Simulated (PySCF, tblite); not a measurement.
# CNP: diradical character, part 2 of 3

tblite 0.8.0 and PySCF 2.14.0. Atoms count from 0. The steps go on from the part before.

## Step 10: Diradical character: M06/def2-TZVP, geometry of multiplicity 3

The job: settings as JSON, then the geometry in Å.

```
{"job": {"kind": "bs", "xc": "M06", "basis": "def2-TZVP", "rks": true, "grid": 2}, "charge": 0, "high_spin_multiplicity": 3}
P      1.539451     0.272397    -0.011817
C     -0.173918     0.081512    -0.007916
N     -1.342571    -0.048585    -0.005374
```

Method: M06/def2-TZVP high-spin, broken-symmetry and restricted single points, gas phase.

What it wrote:

```text
high-spin state, multiplicity 3
final grid: 34128 points
cycle   1  E = -434.0910679844  dE = -3.326e-02  |g| = 6.711e-02  |ddm| = 6.106e-01
cycle   2  E = -434.0948312372  dE = -3.763e-03  |g| = 5.019e-02  |ddm| = 1.555e-01
cycle   3  E = -434.0964527856  dE = -1.622e-03  |g| = 2.554e-02  |ddm| = 6.395e-02
cycle   4  E = -434.0972034526  dE = -7.507e-04  |g| = 1.928e-02  |ddm| = 4.431e-02
cycle   5  E = -434.0975206422  dE = -3.172e-04  |g| = 1.396e-02  |ddm| = 2.175e-02
cycle   6  E = -434.0976858221  dE = -1.652e-04  |g| = 3.978e-03  |ddm| = 1.425e-02
cycle   7  E = -434.0977314496  dE = -4.563e-05  |g| = 1.909e-03  |ddm| = 1.220e-02
cycle   8  E = -434.0977383690  dE = -6.919e-06  |g| = 2.283e-04  |ddm| = 6.213e-03
cycle   9  E = -434.0977384366  dE = -6.761e-08  |g| = 8.514e-05  |ddm| = 6.383e-04
cycle  10  E = -434.0977384417  dE = -5.121e-09  |g| = 2.461e-05  |ddm| = 1.326e-04
converged SCF energy = -434.0977384417

broken-symmetry state, M_S = 0, start: spins of the second site flipped
final grid: 34128 points
cycle   1  E = -434.0812324175  dE = -2.706e-03  |g| = 1.285e-02  |ddm| = 8.496e-02
cycle   2  E = -434.0815025739  dE = -2.702e-04  |g| = 6.237e-03  |ddm| = 2.377e-02
cycle   3  E = -434.0815227082  dE = -2.013e-05  |g| = 9.580e-03  |ddm| = 1.249e-02
cycle   4  E = -434.0815707812  dE = -4.807e-05  |g| = 3.099e-03  |ddm| = 6.582e-03
cycle   5  E = -434.0815771241  dE = -6.343e-06  |g| = 6.718e-04  |ddm| = 3.075e-03
cycle   6  E = -434.0815778502  dE = -7.260e-07  |g| = 4.465e-04  |ddm| = 1.492e-03
cycle   7  E = -434.0815779846  dE = -1.344e-07  |g| = 1.280e-04  |ddm| = 5.373e-04
cycle   8  E = -434.0815780005  dE = -1.595e-08  |g| = 2.315e-05  |ddm| = 2.097e-04
cycle   9  E = -434.0815780015  dE = -9.931e-10  |g| = 6.054e-06  |ddm| = 5.848e-05
converged SCF energy = -434.0815780015

<S^2> high spin = 2.0271, broken symmetry = 1.0127
E(HS) - E(BS) = -3546.81 cm-1
J_noodleman = 3546.81 cm-1
J_unprojected = 1773.40 cm-1
J_yamaguchi = 3496.28 cm-1

restricted closed-shell singlet
final grid: 34128 points
cycle   1  E = -434.0597709889  dE = -4.363e-03  |g| = 1.911e-02  |ddm| = 1.825e-01
cycle   2  E = -434.0599179936  dE = -1.470e-04  |g| = 1.283e-02  |ddm| = 3.829e-02
cycle   3  E = -434.0599434737  dE = -2.548e-05  |g| = 9.361e-03  |ddm| = 1.358e-02
cycle   4  E = -434.0599591950  dE = -1.572e-05  |g| = 4.947e-03  |ddm| = 8.036e-03
cycle   5  E = -434.0599648556  dE = -5.661e-06  |g| = 2.428e-03  |ddm| = 4.614e-03
cycle   6  E = -434.0599666117  dE = -1.756e-06  |g| = 3.307e-04  |ddm| = 2.336e-03
cycle   7  E = -434.0599666632  dE = -5.151e-08  |g| = 6.514e-05  |ddm| = 5.199e-04
cycle   8  E = -434.0599666648  dE = -1.667e-09  |g| = 1.066e-05  |ddm| = 1.037e-04
converged SCF energy = -434.0599666648
```

Wall time 12 s (1 thread of Intel Xeon Platinum 8259CL at 2.50GHz, shared host); peak memory 0.35 GiB.

From this job:

| quantity | value |
| --- | --- |
| J (Yamaguchi) | 3496 cm⁻¹ |
| low less high spin, projected | 20.3 kcal/mol |
| closed shell less high spin (no spin gap: the broken-symmetry state lies far lower) | 23.7 kcal/mol |

## Step 11: Diradical character: M06/3-21G, geometry of multiplicity 3

The job: settings as JSON, then the geometry in Å.

```
{"job": {"kind": "bs", "xc": "M06", "basis": "3-21G", "rks": true, "grid": 2, "x2c": false}, "charge": 0, "high_spin_multiplicity": 3}
P      1.539451     0.272397    -0.011817
C     -0.173918     0.081512    -0.007916
N     -1.342571    -0.048585    -0.005374
```

Level: M06/3-21G high-spin, broken-symmetry and restricted single points, gas phase.

What it wrote:

```text
high-spin state, multiplicity 3
coarse grid: 16712 points
cycle   1  E = -431.7910825614  dE =  4.287e-02  |g| = 2.608e-01  |ddm| = 1.694e+00
cycle   2  E = -431.6102826681  dE =  1.808e-01  |g| = 6.472e-01  |ddm| = 7.724e-01
cycle   3  E = -431.8357410135  dE = -2.255e-01  |g| = 2.770e-02  |ddm| = 5.091e-01
cycle   4  E = -431.8365982993  dE = -8.573e-04  |g| = 2.021e-02  |ddm| = 6.546e-02
cycle   5  E = -431.8369610403  dE = -3.627e-04  |g| = 8.156e-03  |ddm| = 3.529e-02
cycle   6  E = -431.8370855886  dE = -1.245e-04  |g| = 3.215e-03  |ddm| = 1.845e-02
cycle   7  E = -431.8371230633  dE = -3.747e-05  |g| = 1.403e-03  |ddm| = 1.222e-02
cycle   8  E = -431.8371302162  dE = -7.153e-06  |g| = 2.372e-04  |ddm| = 6.864e-03
final grid: 34128 points
cycle   9  E = -431.8362536008  dE = -7.170e-06  |g| = 6.625e-04  |ddm| = 7.608e-03
cycle  10  E = -431.8362539971  dE = -3.962e-07  |g| = 7.330e-04  |ddm| = 1.962e-03
cycle  11  E = -431.8362542612  dE = -2.642e-07  |g| = 4.442e-04  |ddm| = 8.294e-04
cycle  12  E = -431.8362544320  dE = -1.708e-07  |g| = 1.879e-04  |ddm| = 6.084e-04
cycle  13  E = -431.8362545202  dE = -8.814e-08  |g| = 1.005e-04  |ddm| = 6.339e-04
cycle  14  E = -431.8362545407  dE = -2.053e-08  |g| = 3.429e-05  |ddm| = 3.187e-04
cycle  15  E = -431.8362545430  dE = -2.274e-09  |g| = 4.961e-06  |ddm| = 1.268e-04
converged SCF energy = -431.8362545430

broken-symmetry state, M_S = 0, start: spins of the second site flipped
final grid: 34128 points
cycle   1  E = -431.8178603893  dE = -1.188e-03  |g| = 8.700e-03  |ddm| = 6.347e-02
cycle   2  E = -431.8179311743  dE = -7.079e-05  |g| = 1.256e-02  |ddm| = 2.303e-02
cycle   3  E = -431.8180147334  dE = -8.356e-05  |g| = 4.680e-03  |ddm| = 1.301e-02
cycle   4  E = -431.8180358065  dE = -2.107e-05  |g| = 2.555e-03  |ddm| = 7.132e-03
cycle   5  E = -431.8180429875  dE = -7.181e-06  |g| = 7.083e-04  |ddm| = 5.160e-03
cycle   6  E = -431.8180435242  dE = -5.366e-07  |g| = 1.418e-04  |ddm| = 1.279e-03
cycle   7  E = -431.8180435682  dE = -4.409e-08  |g| = 1.249e-05  |ddm| = 5.498e-04
cycle   8  E = -431.8180435688  dE = -5.537e-10  |g| = 4.355e-06  |ddm| = 6.692e-05
converged SCF energy = -431.8180435688

<S^2> high spin = 2.0333, broken symmetry = 1.0074
E(HS) - E(BS) = -3996.85 cm-1
J_noodleman = 3996.85 cm-1
J_unprojected = 1998.42 cm-1
J_yamaguchi = 3896.04 cm-1

restricted closed-shell singlet
final grid: 34128 points
cycle   1  E = -431.7946722750  dE = -1.536e-03  |g| = 1.559e-02  |ddm| = 1.285e-01
cycle   2  E = -431.7946291785  dE =  4.310e-05  |g| = 2.429e-02  |ddm| = 5.347e-02
cycle   3  E = -431.7948016132  dE = -1.724e-04  |g| = 8.839e-03  |ddm| = 2.984e-02
cycle   4  E = -431.7948184983  dE = -1.689e-05  |g| = 3.216e-03  |ddm| = 7.692e-03
cycle   5  E = -431.7948218667  dE = -3.368e-06  |g| = 8.742e-04  |ddm| = 4.877e-03
cycle   6  E = -431.7948222714  dE = -4.046e-07  |g| = 1.406e-04  |ddm| = 1.744e-03
cycle   7  E = -431.7948222778  dE = -6.476e-09  |g| = 2.097e-05  |ddm| = 2.400e-04
converged SCF energy = -431.7948222778
```

It took 4.1 s on 1 thread of Intel Xeon Platinum 8259CL at 2.50GHz, shared host; peak memory 0.35 GiB.

J and the spin gap of this run are not to be taken as properties: the basis is very small.

Key values:

| quantity | value |
| --- | --- |
| closed shell less high spin (no spin gap: the broken-symmetry state lies far lower) | 26.0 kcal/mol |

## Step 12: Diradical character: BHandHLYP/6-311G**, geometry of multiplicity 3

The job: settings as JSON, then the geometry in Å.

```
{"job": {"kind": "bs", "xc": "BHandHLYP", "basis": "6-311G**", "rks": true, "grid": 1, "x2c": false}, "charge": 0, "high_spin_multiplicity": 3}
P      1.539451     0.272397    -0.011817
C     -0.173918     0.081512    -0.007916
N     -1.342571    -0.048585    -0.005374
```

Level: BHandHLYP/6-311G** high-spin, broken-symmetry and restricted single points, gas phase.

What it wrote:

```text
high-spin state, multiplicity 3
final grid: 16712 points
cycle   1  E = -434.0438439732  dE =  2.401e-01  |g| = 2.950e-01  |ddm| = 1.292e+00
cycle   2  E = -433.9689331897  dE =  7.491e-02  |g| = 5.185e-01  |ddm| = 5.519e-01
cycle   3  E = -434.1026300778  dE = -1.337e-01  |g| = 4.303e-02  |ddm| = 3.085e-01
cycle   4  E = -434.1044935659  dE = -1.863e-03  |g| = 2.355e-02  |ddm| = 7.017e-02
cycle   5  E = -434.1051690464  dE = -6.755e-04  |g| = 1.123e-02  |ddm| = 3.406e-02
cycle   6  E = -434.1054055040  dE = -2.365e-04  |g| = 6.321e-03  |ddm| = 1.653e-02
cycle   7  E = -434.1055580916  dE = -1.526e-04  |g| = 3.521e-03  |ddm| = 1.549e-02
cycle   8  E = -434.1056179506  dE = -5.986e-05  |g| = 1.274e-03  |ddm| = 1.303e-02
cycle   9  E = -434.1056275224  dE = -9.572e-06  |g| = 1.873e-04  |ddm| = 7.223e-03
cycle  10  E = -434.1056276346  dE = -1.122e-07  |g| = 5.491e-05  |ddm| = 8.146e-04
cycle  11  E = -434.1056276370  dE = -2.422e-09  |g| = 2.555e-05  |ddm| = 1.510e-04
converged SCF energy = -434.1056276370

broken-symmetry state, M_S = 0, start: spins of the second site flipped
final grid: 16712 points
cycle   1  E = -434.0917251233  dE = -5.711e-03  |g| = 2.253e-02  |ddm| = 8.303e-02
cycle   2  E = -434.0925239337  dE = -7.988e-04  |g| = 1.395e-02  |ddm| = 3.025e-02
cycle   3  E = -434.0926831705  dE = -1.592e-04  |g| = 1.545e-02  |ddm| = 1.832e-02
cycle   4  E = -434.0928846336  dE = -2.015e-04  |g| = 4.307e-03  |ddm| = 1.268e-02
cycle   5  E = -434.0929279971  dE = -4.336e-05  |g| = 2.444e-03  |ddm| = 7.036e-03
cycle   6  E = -434.0929484201  dE = -2.042e-05  |g| = 9.720e-04  |ddm| = 7.163e-03
cycle   7  E = -434.0929506904  dE = -2.270e-06  |g| = 2.945e-04  |ddm| = 2.478e-03
cycle   8  E = -434.0929509116  dE = -2.212e-07  |g| = 5.885e-05  |ddm| = 9.950e-04
cycle   9  E = -434.0929509174  dE = -5.827e-09  |g| = 4.990e-06  |ddm| = 1.559e-04
converged SCF energy = -434.0929509174

<S^2> high spin = 2.0683, broken symmetry = 1.0341
E(HS) - E(BS) = -2782.22 cm-1
J_noodleman = 2782.22 cm-1
J_unprojected = 1391.11 cm-1
J_yamaguchi = 2690.10 cm-1

restricted closed-shell singlet
final grid: 16712 points
cycle   1  E = -434.0571240306  dE = -2.560e-03  |g| = 1.897e-02  |ddm| = 1.264e-01
cycle   2  E = -434.0573665510  dE = -2.425e-04  |g| = 1.642e-02  |ddm| = 3.979e-02
cycle   3  E = -434.0574400863  dE = -7.354e-05  |g| = 9.309e-03  |ddm| = 1.730e-02
cycle   4  E = -434.0574784480  dE = -3.836e-05  |g| = 4.178e-03  |ddm| = 8.144e-03
cycle   5  E = -434.0574897722  dE = -1.132e-05  |g| = 1.280e-03  |ddm| = 6.707e-03
cycle   6  E = -434.0574908091  dE = -1.037e-06  |g| = 3.465e-04  |ddm| = 2.148e-03
cycle   7  E = -434.0574909052  dE = -9.606e-08  |g| = 1.114e-04  |ddm| = 7.636e-04
cycle   8  E = -434.0574909121  dE = -6.984e-09  |g| = 9.667e-06  |ddm| = 2.170e-04
converged SCF energy = -434.0574909121
```

It took 2.5 s on 1 thread of Intel Xeon Platinum 8259CL at 2.50GHz, shared host; peak memory 0.35 GiB.

From this job:

| quantity | value |
| --- | --- |
| J (Yamaguchi) | 2690 cm⁻¹ |
| low less high spin, projected | 15.9 kcal/mol |
| closed shell less high spin (no spin gap: the broken-symmetry state lies far lower) | 30.2 kcal/mol |

## Step 13: Diradical character: CASSCF and SC-NEVPT2/def2-TZVP (2,2), geometry of multiplicity 1

The job: settings as JSON, then the geometry in Å.

```
{"job": {"kind": "cas", "basis": "def2-TZVP", "active": "magnetic"}, "charge": 0, "high_spin_multiplicity": 3}
P      1.538330     0.272052    -0.011870
C     -0.173599     0.081576    -0.007923
N     -1.341769    -0.048305    -0.005314
```

With the program's defaults for keys left out, this is: CASSCF and SC-NEVPT2/def2-TZVP spin states, gas phase.

What it wrote:

```text
start orbitals: natural orbitals of the high-spin HF determinant (converged)
active space: 2 electrons in 2 orbitals, 13 closed; orbitals optimised for multiplicities 3 1
macro   0  E = -433.0206292626  dE =  0.000e+00  |g| = 1.260e-01
macro   1  E = -433.0259608967  dE = -5.332e-03  |g| = 5.715e-02
macro   2  E = -433.0283108293  dE = -2.350e-03  |g| = 4.400e-02
macro   3  E = -433.0285429362  dE = -2.321e-04  |g| = 3.077e-02
macro   4  E = -433.0286246602  dE = -8.172e-05  |g| = 6.201e-03
macro   5  E = -433.0286274016  dE = -2.741e-06  |g| = 1.937e-03
macro   6  E = -433.0286277032  dE = -3.016e-07  |g| = 4.914e-04
macro   7  E = -433.0286277317  dE = -2.849e-08  |g| = 1.451e-04
CASSCF converged, mean energy = -433.0286277317
2S+1 = 3  root 0  E(CAS) = -433.04775174  E(NEVPT2) = -433.49251421  occupations 1.000 1.000
2S+1 = 1  root 0  E(CAS) = -433.00950372  E(NEVPT2) = -433.46103676  occupations 1.000 1.000
2S+1 = 1  root 1  E(CAS) = -433.00434376  E(NEVPT2) = -433.45933250  occupations 1.000 1.000
2S+1 = 1  root 2  E(CAS) = -432.96609574  E(NEVPT2) = -433.42047657  occupations 1.000 1.000
D(spin-spin) = 0.3063 cm-1, E/D = 0.000
D(spin-orbit) = 3.3050 cm-1, D(total) = 3.6113 cm-1, E/D = 0.000
```

Run time: 2.4 s. Hardware: 1 thread of Intel Xeon Platinum 8259CL at 2.50GHz, shared host; peak memory 0.35 GiB.

From this job:

| quantity | value |
| --- | --- |
| J (CASSCF) | 4197 cm⁻¹ |
| J (NEVPT2) | 3454 cm⁻¹ |
| low less high spin (NEVPT2) | 19.8 kcal/mol |
| diradical index y0 | 1.00 |
| zero-field D | 3.611 cm⁻¹ |

## Step 14: Diradical character: CASSCF and SC-NEVPT2/def2-TZVP (6,6), geometry of multiplicity 1

The job: settings as JSON, then the geometry in Å.

```
{"job": {"kind": "cas", "basis": "def2-TZVP", "active": "natural", "max": 8}, "charge": 0, "high_spin_multiplicity": 3}
P      1.538330     0.272052    -0.011870
C     -0.173599     0.081576    -0.007923
N     -1.341769    -0.048305    -0.005314
```

With the program's defaults for keys left out, this is: CASSCF and SC-NEVPT2/def2-TZVP spin states, gas phase.

What it wrote:

```text
start orbitals: natural orbitals of the high-spin HF determinant (converged)
active space: 6 electrons in 6 orbitals, 11 closed; orbitals optimised for multiplicities 3 1
macro   0  E = -433.1101525547  dE =  0.000e+00  |g| = 1.175e-01
macro   1  E = -433.1142073889  dE = -4.055e-03  |g| = 3.707e-02
macro   2  E = -433.1146763311  dE = -4.689e-04  |g| = 9.033e-03
macro   3  E = -433.1146885017  dE = -1.217e-05  |g| = 2.775e-03
macro   4  E = -433.1146898619  dE = -1.360e-06  |g| = 3.839e-04
macro   5  E = -433.1146898840  dE = -2.215e-08  |g| = 1.201e-04
CASSCF converged, mean energy = -433.1146898840
2S+1 = 3  root 0  E(CAS) = -433.13389267  E(NEVPT2) = -433.48127735  occupations 1.930 1.930 1.002 1.002 0.068 0.068
2S+1 = 3  root 1  E(CAS) = -432.94071014  E(NEVPT2) = -433.31683333  occupations 1.548 1.548 1.255 1.255 0.197 0.197
2S+1 = 1  root 0  E(CAS) = -433.09548710  E(NEVPT2) = -433.45116536  occupations 1.931 1.931 1.004 1.004 0.065 0.065
2S+1 = 1  root 1  E(CAS) = -433.09081046  E(NEVPT2) = -433.44979158  occupations 1.931 1.931 1.004 1.004 0.065 0.065
2S+1 = 1  root 2  E(CAS) = -433.05451201  E(NEVPT2) = -433.41346878  occupations 1.932 1.932 1.007 1.007 0.061 0.061
D(spin-spin) = 0.3701 cm-1, E/D = 0.000
D(spin-orbit) = 3.3555 cm-1, D(total) = 3.7256 cm-1, E/D = 0.000
```

It took 2.1 s on 1 thread of Intel Xeon Platinum 8259CL at 2.50GHz, shared host; peak memory 0.35 GiB.

Key values:

| quantity | value |
| --- | --- |
| J (CASSCF) | 4215 cm⁻¹ |
| J (NEVPT2) | 3304 cm⁻¹ |
| low less high spin (NEVPT2) | 18.9 kcal/mol |
| diradical index y0 | 1.00 |
| zero-field D | 3.726 cm⁻¹ |

## Step 15: Diradical character: CASSCF and SC-NEVPT2/def2-TZVP (4,4), geometry of multiplicity 1

The job: settings as JSON, then the geometry in Å.

```
{"job": {"kind": "cas", "basis": "def2-TZVP", "active": "natural", "max": 4, "thr": 0.006, "orbitals": "low"}, "charge": 0, "high_spin_multiplicity": 3}
P      1.538330     0.272052    -0.011870
C     -0.173599     0.081576    -0.007923
N     -1.341769    -0.048305    -0.005314
```

With the program's defaults for keys left out, this is: CASSCF and SC-NEVPT2/def2-TZVP spin states, gas phase.

What it wrote:

```text
start orbitals: natural orbitals of the high-spin HF determinant (converged)
active space: 4 electrons in 4 orbitals, 12 closed; orbitals optimised for multiplicities 1
macro   0  E = -433.0339002240  dE =  0.000e+00  |g| = 1.598e-01
macro   1  E = -433.0397324132  dE = -5.832e-03  |g| = 4.732e-02
macro   2  E = -433.0408274949  dE = -1.095e-03  |g| = 2.188e-02
macro   3  E = -433.0410845384  dE = -2.570e-04  |g| = 1.446e-02
macro   4  E = -433.0411619692  dE = -7.743e-05  |g| = 5.256e-03
macro   5  E = -433.0411696234  dE = -7.654e-06  |g| = 1.881e-03
macro   6  E = -433.0411705112  dE = -8.879e-07  |g| = 5.880e-04
macro   7  E = -433.0411705845  dE = -7.327e-08  |g| = 1.773e-04
CASSCF converged, mean energy = -433.0411705845
2S+1 = 3  root 0  E(CAS) = -433.07618899  E(NEVPT2) = -433.48850028  occupations 1.928 1.002 1.000 0.070
2S+1 = 3  root 1  E(CAS) = -432.89092521  E(NEVPT2) = -433.31007154  occupations 1.656 1.065 1.000 0.279
2S+1 = 1  root 0  E(CAS) = -433.04117058  E(NEVPT2) = -433.45898283  occupations 1.928 1.002 1.000 0.070
2S+1 = 1  root 1  E(CAS) = -433.02964670  E(NEVPT2) = -433.45526438  occupations 1.930 1.182 0.827 0.061
2S+1 = 1  root 2  E(CAS) = -432.99498883  E(NEVPT2) = -433.42008834  occupations 1.935 1.186 0.819 0.060
D(spin-spin) = 0.3206 cm-1, E/D = 0.001
D(spin-orbit) = 3.3386 cm-1, D(total) = 3.6593 cm-1, E/D = 0.000
```

It took 1.7 s on 1 thread of Intel Xeon Platinum 8259CL at 2.50GHz, shared host; peak memory 0.35 GiB.

J and the spin gap of this run are not to be taken as properties: the orbitals were optimised for multiplicity 1 alone, so the other state lies too high.

## Step 16: Diradical character: HF/def2-TZVP, geometry of multiplicity 1

The job: settings as JSON, then the geometry in Å.

```
{"job": {"kind": "bs", "xc": "HF", "basis": "def2-TZVP", "rks": true, "grid": 1}, "charge": 0, "high_spin_multiplicity": 3}
P      1.538330     0.272052    -0.011870
C     -0.173599     0.081576    -0.007923
N     -1.341769    -0.048305    -0.005314
```

Level: HF/def2-TZVP high-spin, broken-symmetry and restricted single points, gas phase.

What it wrote:

```text
high-spin state, multiplicity 3
final grid: 34128 points
cycle   1  E = -432.9720202267  dE =  2.037e-01  |g| = 3.139e-01  |ddm| = 1.217e+00
cycle   2  E = -433.0223655142  dE = -5.035e-02  |g| = 2.709e-01  |ddm| = 4.134e-01
cycle   3  E = -433.0565100936  dE = -3.414e-02  |g| = 6.561e-02  |ddm| = 1.663e-01
cycle   4  E = -433.0629255724  dE = -6.415e-03  |g| = 3.355e-02  |ddm| = 1.004e-01
cycle   5  E = -433.0655938134  dE = -2.668e-03  |g| = 2.126e-02  |ddm| = 6.200e-02
cycle   6  E = -433.0671560623  dE = -1.562e-03  |g| = 1.675e-02  |ddm| = 4.021e-02
cycle   7  E = -433.0686679905  dE = -1.512e-03  |g| = 1.238e-02  |ddm| = 4.642e-02
cycle   8  E = -433.0698995027  dE = -1.232e-03  |g| = 5.636e-03  |ddm| = 6.317e-02
cycle   9  E = -433.0700834305  dE = -1.839e-04  |g| = 1.872e-03  |ddm| = 3.090e-02
cycle  10  E = -433.0700895566  dE = -6.126e-06  |g| = 9.898e-04  |ddm| = 5.041e-03
cycle  11  E = -433.0700932051  dE = -3.649e-06  |g| = 4.155e-04  |ddm| = 6.523e-03
cycle  12  E = -433.0700939467  dE = -7.416e-07  |g| = 9.989e-05  |ddm| = 2.064e-03
cycle  13  E = -433.0700939546  dE = -7.830e-09  |g| = 4.899e-05  |ddm| = 2.413e-04
converged SCF energy = -433.0700939546

broken-symmetry state, M_S = 0, start: spins of the second site flipped
final grid: 16712 points
cycle   1  E = -433.0395516957  dE = -1.892e-02  |g| = 5.555e-02  |ddm| = 1.224e-01
cycle   2  E = -433.0441507315  dE = -4.599e-03  |g| = 3.077e-02  |ddm| = 5.842e-02
cycle   3  E = -433.0462568393  dE = -2.106e-03  |g| = 1.628e-02  |ddm| = 5.471e-02
cycle   4  E = -433.0465943360  dE = -3.375e-04  |g| = 1.005e-02  |ddm| = 1.519e-02
cycle   5  E = -433.0469048273  dE = -3.105e-04  |g| = 6.759e-03  |ddm| = 1.670e-02
cycle   6  E = -433.0471530243  dE = -2.482e-04  |g| = 4.166e-03  |ddm| = 1.947e-02
cycle   7  E = -433.0472826569  dE = -1.296e-04  |g| = 1.100e-03  |ddm| = 2.285e-02
cycle   8  E = -433.0472882419  dE = -5.585e-06  |g| = 2.981e-04  |ddm| = 4.877e-03
cycle   9  E = -433.0472884224  dE = -1.805e-07  |g| = 9.939e-05  |ddm| = 7.288e-04
cycle  10  E = -433.0472884418  dE = -1.943e-08  |g| = 3.496e-05  |ddm| = 2.572e-04
cycle  11  E = -433.0472884439  dE = -2.117e-09  |g| = 7.222e-06  |ddm| = 9.454e-05
converged SCF energy = -433.0472884439

<S^2> high spin = 2.3139, broken symmetry = 1.1368
E(HS) - E(BS) = -5005.23 cm-1
J_noodleman = 5005.23 cm-1
J_unprojected = 2502.62 cm-1
J_yamaguchi = 4252.02 cm-1

restricted closed-shell singlet
final grid: 16712 points
cycle   1  E = -432.9925593573  dE = -8.239e-03  |g| = 3.766e-02  |ddm| = 1.546e-01
cycle   2  E = -432.9936718984  dE = -1.113e-03  |g| = 1.839e-02  |ddm| = 5.214e-02
cycle   3  E = -432.9940043317  dE = -3.324e-04  |g| = 1.233e-02  |ddm| = 2.717e-02
cycle   4  E = -432.9940961225  dE = -9.179e-05  |g| = 5.249e-03  |ddm| = 1.215e-02
cycle   5  E = -432.9941309985  dE = -3.488e-05  |g| = 2.256e-03  |ddm| = 8.767e-03
cycle   6  E = -432.9941405321  dE = -9.534e-06  |g| = 1.083e-03  |ddm| = 5.291e-03
cycle   7  E = -432.9941432765  dE = -2.744e-06  |g| = 2.714e-04  |ddm| = 3.979e-03
cycle   8  E = -432.9941433866  dE = -1.101e-07  |g| = 7.861e-05  |ddm| = 8.211e-04
cycle   9  E = -432.9941433912  dE = -4.597e-09  |g| = 1.655e-05  |ddm| = 1.649e-04
converged SCF energy = -432.9941433912
```

Wall time 1.2 s (1 thread of Intel Xeon Platinum 8259CL at 2.50GHz, shared host); peak memory 0.35 GiB.

The high-spin determinant is itself spin-contaminated (⟨S²⟩ 2.31 against 2.00), which the projection doesn't allow for.

In short:

| quantity | value |
| --- | --- |
| J (Yamaguchi) | 4252 cm⁻¹ |
| low less high spin, projected | 28.1 kcal/mol |
| closed shell less high spin (no spin gap: the broken-symmetry state lies far lower) | 47.7 kcal/mol |

(Part 2 of 3 ends here.)
